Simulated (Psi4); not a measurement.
# C6H12 (cyclohexane): TPSS/6-31G(d) (spherical functions), part 2 of 2

Psi4 1.11. The steps go on from the part before.

### Step 3. The distorted shape: the energy at TPSS/6-31G(d) (spherical functions)

c6h12.xyz

```xyz
18
C6H12
C     -0.711815     1.228521    -0.360965
C      0.710675     1.364511     0.165825
C      1.425185     0.019711     0.186795
C      0.636985    -1.014719     0.979375
C     -0.785505    -1.150709     0.452585
C     -1.500015     0.194091     0.431615
H     -0.676845     0.923181    -1.414655
H     -1.221245     2.196611    -0.335105
H      1.272465     2.084471    -0.437015
H      0.678615     1.769881     1.185325
H      1.587310    -0.443510    -1.153050
H      2.431935     0.130191     0.601055
H      1.146415    -1.982809     0.953515
H      0.602015    -0.709379     2.033065
H     -1.347295    -1.870669     1.055425
H     -0.753445    -1.556079    -0.566915
H     -1.624725     0.550411     1.462255
H     -2.506765     0.083611     0.017355
```

run.py

```python
import psi4

psi4.set_memory('2200 MB')
psi4.set_num_threads(1)
psi4.core.set_output_file('c6h12.out', False)

with open('c6h12.xyz') as f:
    atoms = ''.join(f.readlines()[2:])
molecule = psi4.geometry('0 1\n' + atoms + 'symmetry c1\nno_reorient\nno_com')

options = {'basis': '6-31G*', 'reference': 'rks', 'puream': True, 'e_convergence': 1e-09, 'd_convergence': 1e-08, 'scf_type': 'pk', 'dft_radial_points': 99, 'dft_spherical_points': 590}
psi4.set_options(options)

e_tot = psi4.energy('tpss')
print(f'total energy {e_tot:.8f} hartree = {e_tot * 27.211386:.5f} eV')
```

Started as:

```sh
$ python run.py
```

c6h12.out:

```text
=> Loading Basis Set <=

    Name: 6-31G*
    Role: ORBITAL
    Keyword: BASIS

         ---------------------------------------------------------
                                   SCF
                              RKS Reference
                        1 Threads,   2098 MiB Core
         ---------------------------------------------------------

  ==> Geometry <==

    Molecular point group: c1
    Full point group: C1

    Geometry (in Angstrom), charge = 0, multiplicity = 1:

       Center              X                  Y                   Z               Mass
    ------------   -----------------  -----------------  -----------------  -----------------
         C           -0.711815000000     1.228521000000    -0.360965000000    12.000000000000
         C            0.710675000000     1.364511000000     0.165825000000    12.000000000000
         C            1.425185000000     0.019711000000     0.186795000000    12.000000000000
         C            0.636985000000    -1.014719000000     0.979375000000    12.000000000000
         C           -0.785505000000    -1.150709000000     0.452585000000    12.000000000000
         C           -1.500015000000     0.194091000000     0.431615000000    12.000000000000
         H           -0.676845000000     0.923181000000    -1.414655000000     1.007825032230
         H           -1.221245000000     2.196611000000    -0.335105000000     1.007825032230
         H            1.272465000000     2.084471000000    -0.437015000000     1.007825032230
         H            0.678615000000     1.769881000000     1.185325000000     1.007825032230
         H            1.587310000000    -0.443510000000    -1.153050000000     1.007825032230
         H            2.431935000000     0.130191000000     0.601055000000     1.007825032230
         H            1.146415000000    -1.982809000000     0.953515000000     1.007825032230
         H            0.602015000000    -0.709379000000     2.033065000000     1.007825032230
         H           -1.347295000000    -1.870669000000     1.055425000000     1.007825032230
         H           -0.753445000000    -1.556079000000    -0.566915000000     1.007825032230
         H           -1.624725000000     0.550411000000     1.462255000000     1.007825032230
         H           -2.506765000000     0.083611000000     0.017355000000     1.007825032230

  Running in c1 symmetry.

  Rotational constants: A =      0.13394  B =      0.13384  C =      0.08301 [cm^-1]
  Rotational constants: A =   4015.32175  B =   4012.34845  C =   2488.45321 [MHz]
  Nuclear repulsion =  255.719805192109334

  Charge       = 0
  Multiplicity = 1
  Electrons    = 48
  Nalpha       = 24
  Nbeta        = 24

  ==> Algorithm <==

  SCF Algorithm Type is PK.
  DIIS enabled.
  MOM disabled.
  Fractional occupation disabled.
  Guess Type is SAD.
  Energy threshold   = 1.00e-09
  Density threshold  = 1.00e-08
  Integral threshold = 1.00e-12

  ==> Primary Basis <==

  Basis Set: 6-31G*
    Blend: 6-31G*
    Number of shells: 60
    Number of basis functions: 108
    Number of Cartesian functions: 114
    Spherical Harmonics?: true
    Max angular momentum: 2

  ==> DFT Potential <==

   => LibXC <=

    Version 7.1.2

   => Composite Functional: TPSS <=

    TPSS Meta-GGA XC Functional

    Deriv               =              1
    GGA                 =           TRUE
    Meta                =           TRUE

    Exchange Hybrid     =          FALSE
    MP2 Hybrid          =          FALSE

   => Exchange Functionals <=

    1.0000   XC_MGGA_X_TPSS

   => Correlation Functionals <=

    1.0000   XC_MGGA_C_TPSS

   => LibXC Density Thresholds  <==

    XC_MGGA_C_TPSS:  1.00E-15
    XC_MGGA_X_TPSS:  1.00E-15

   => Molecular Quadrature <=

    Radial Scheme          =       TREUTLER
    Pruning Scheme         =           NONE
    Nuclear Scheme         =       TREUTLER

    Blocking Scheme        =         OCTREE
    BS radius alpha        =              1
    Pruning alpha          =              1
    Radial Points          =             99
    Spherical Points       =            590
    Total Points           =         964023
    Total Blocks           =           6501
    Max Points             =            256
    Max Functions          =            108
    Weights Tolerance      =       1.00E-15

  ==> Integral Setup <==

  Using in-core PK algorithm.
   Calculation information:
      Number of atoms:                  18
      Number of AO shells:              60
      Number of primitives:            138
      Number of atomic orbitals:       114
      Number of basis functions:       108

      Integral cutoff                 1.00e-12
      Number of threads:                 1

  Performing in-core PK
  Using 34650882 doubles for integral storage.
  We computed 1603137 shell quartets total.
  Whereas there are 1675365 unique shell quartets.

  ==> DiskJK: Disk-Based J/K Matrices <==

    J tasked:                  Yes
    K tasked:                   No
    wK tasked:                  No
    Memory [MiB]:             1037
    Schwarz Cutoff:          1E-12

  Cached 7.7% of DFT collocation blocks in 0.476 [GiB].

  Minimum eigenvalue in the overlap matrix is 5.3088414393E-03.
  Reciprocal condition number of the overlap matrix is 8.7364543652E-04.
    Using symmetric orthogonalization.

  ==> Pre-Iterations <==

  SCF Guess: Superposition of Atomic Densities via on-the-fly atomic UHF (no occupation information).

   -------------------------
    Irrep   Nso     Nmo
   -------------------------
     A        108     108
   -------------------------
    Total     108     108
   -------------------------

  ==> Iterations <==

                        Total Energy        Delta E     RMS |[F,P]|

   @RKS iter SAD:  -235.24489178979746   -2.35245e+02   0.00000e+00
   @RKS iter   1:  -235.24786213111071   -2.97034e-03   9.78837e-03 DIIS/ADIIS
   @RKS iter   2:  -234.32727958369253    9.20583e-01   1.51239e-02 DIIS/ADIIS
   @RKS iter   3:  -235.87498717057929   -1.54771e+00   1.00854e-03 DIIS/ADIIS
   @RKS iter   4:  -235.87991192479325   -4.92475e-03   4.27427e-04 DIIS/ADIIS
   @RKS iter   5:  -235.88073878739266   -8.26863e-04   2.12301e-04 DIIS/ADIIS
   @RKS iter   6:  -235.88101970689752   -2.80920e-04   1.53270e-05 DIIS
   @RKS iter   7:  -235.88102138238142   -1.67548e-06   3.36257e-06 DIIS
   @RKS iter   8:  -235.88102144429394   -6.19125e-08   1.23941e-06 DIIS
   @RKS iter   9:  -235.88102145326616   -8.97222e-09   1.60993e-07 DIIS
   @RKS iter  10:  -235.88102145343561   -1.69450e-10   5.35772e-08 DIIS
   @RKS iter  11:  -235.88102145345169   -1.60867e-11   1.16790e-08 DIIS
   @RKS iter  12:  -235.88102145345272   -1.02318e-12   1.71145e-09 DIIS
  Energy and wave function converged.

  ==> Post-Iterations <==

   Electrons on quadrature grid:
      Ntotal   =   47.9999987489 ; deviation = -1.251e-06

    Orbital Energies [Eh]
    ---------------------

    Doubly Occupied:

       1A    -10.009541     2A     -9.983416     3A     -9.983395
       4A     -9.979864     5A     -9.979664     6A     -9.979629
       7A     -0.765271     8A     -0.680053     9A     -0.675813
      10A     -0.552150    11A     -0.545434    12A     -0.490358
      13A     -0.433681    14A     -0.395816    15A     -0.390000
      16A     -0.377485    17A     -0.334534    18A     -0.333781
      19A     -0.326078    20A     -0.298873    21A     -0.285493
      22A     -0.264115    23A     -0.256644    24A     -0.256181

    Virtual:

      25A      0.040961    26A      0.078672    27A      0.112239
      28A      0.124805    29A      0.139783    30A      0.152760
      31A      0.160057    32A      0.160719    33A      0.163027
      34A      0.170384    35A      0.170405    36A      0.173532
      37A      0.222702    38A      0.222777    39A      0.236403
      40A      0.258049    41A      0.263547    42A      0.273273
      43A      0.496920    44A      0.510889    45A      0.526272
      46A      0.527382    47A      0.536043    48A      0.566848
      49A      0.582370    50A      0.620094    51A      0.622409
      52A      0.657938    53A      0.699135    54A      0.705380
      55A      0.707821    56A      0.734685    57A      0.790936
      58A      0.813661    59A      0.828283    60A      0.843607
      61A      0.849462    62A      0.856355    63A      0.886451
      64A      0.890181    65A      0.906172    66A      0.918314
      67A      0.950840    68A      0.965999    69A      0.972074
      70A      0.995223    71A      1.015424    72A      1.160043
      73A      1.174499    74A      1.326057    75A      1.349544
      76A      1.379547    77A      1.388400    78A      1.540341
      79A      1.541009    80A      1.668598    81A      1.673362
      82A      1.701504    83A      1.703093    84A      1.792584
      85A      1.873371    86A      1.880875    87A      1.910754
      88A      1.951851    89A      1.976172    90A      1.999053
      91A      2.013492    92A      2.062633    93A      2.136559
      94A      2.137532    95A      2.216486    96A      2.274245
      97A      2.338250    98A      2.348569    99A      2.362716
     100A      2.395398   101A      2.397487   102A      2.403543
     103A      2.595021   104A      2.611685   105A      2.664071
     106A      2.682197   107A      2.682540   108A      2.754240

    Final Occupation by Irrep:
              A
    DOCC [    24 ]
    NA   [    24 ]
    NB   [    24 ]

  @RKS Final Energy:  -235.88102145345272

   => Energetics <=

    Nuclear Repulsion Energy =            255.7198051921093338
    One-Electron Energy =                -822.5459863729599874
    Two-Electron Energy =                 368.0883057630850317
    DFT Exchange-Correlation Energy =     -37.1431460356870815
    Empirical Dispersion Energy =           0.0000000000000000
    VV10 Nonlocal Energy =                  0.0000000000000000
    Total Energy =                       -235.8810214534527177

Computation Completed

Properties will be evaluated at   0.000000,   0.000000,   0.000000 [a0]

Properties computed using the SCF density matrix

 Multipole Moments:

 ------------------------------------------------------------------------------------
     Multipole            Electronic (a.u.)      Nuclear  (a.u.)        Total (a.u.)
 ------------------------------------------------------------------------------------

 L = 1.  Multiply by 2.5417464519 to convert [e a0] to [Debye]
 Dipole X            :          3.2702028           -3.3230928           -0.0528900
 Dipole Y            :         -9.4363562            9.4946398            0.0582836
 Dipole Z            :        -27.2970635           27.4627000            0.1656365
 Magnitude           :                                                    0.1833843

 ------------------------------------------------------------------------------------

	total time  =        124 seconds =       2.07 minutes
```

Standard output:

```text
total energy -235.88102145 hartree = -6418.64952 eV
```

Wall time 2.1 min (1 thread of AMD EPYC 7R43 (Zen 3), shared host); peak memory 1 GiB.

### Step 4. Results

The summary covers parts 1 to 2.

Level: TPSS/6-31G* (spherical functions).

| quantity | value |
| --- | --- |
| first shape: total energy | -235.91402 Eh |
| first shape: dipole moment | 0.00 D |
| first shape: HOMO energy | -6.90 eV |
| first shape: LUMO energy | 2.08 eV |
| first shape: HOMO–LUMO gap | 8.99 eV |
| first shape: largest force on an atom | 0.354 eV/Å |
| distorted shape: total energy | -235.88102 Eh |
| distorted shape: dipole moment | 0.47 D |
| distorted shape: HOMO energy | -6.97 eV |
| distorted shape: LUMO energy | 1.11 eV |
| distorted shape: HOMO–LUMO gap | 8.09 eV |
| energy change with the C3–H11 bond stretched from 1.098 to 1.427 Å | 0.898 eV |

**Reading.** With the C3–H11 bond stretched from 1.098 to 1.427 Å the energy rises by 0.90 eV (20.7 kcal/mol). The first shape isn't relaxed at this level, so the change isn't measured from a minimum. The largest force (first shape) is 0.35 eV/Å: the shape isn't a stationary point for this species at this level.
